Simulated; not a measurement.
**fcc Sr**

Method: r²SCAN (PAW).

Run with plane-wave cutoff 500 eV, 4×4×4 k mesh, Fermi–Dirac smearing 0.1 eV, cell of 108 sites, scalar-relativistic PAW data made under PBE.

Cell: relaxed at this level.

| Quantity | Result |
|---|---|
| vacancy formation energy before relaxation | 1.16 eV |

Note: energies are extrapolated to zero smearing, and mesh and cell size move such values by some hundredths of an eV or more.

Computed values are for the static lattice.

Computing time: roughly 15 core-hours.
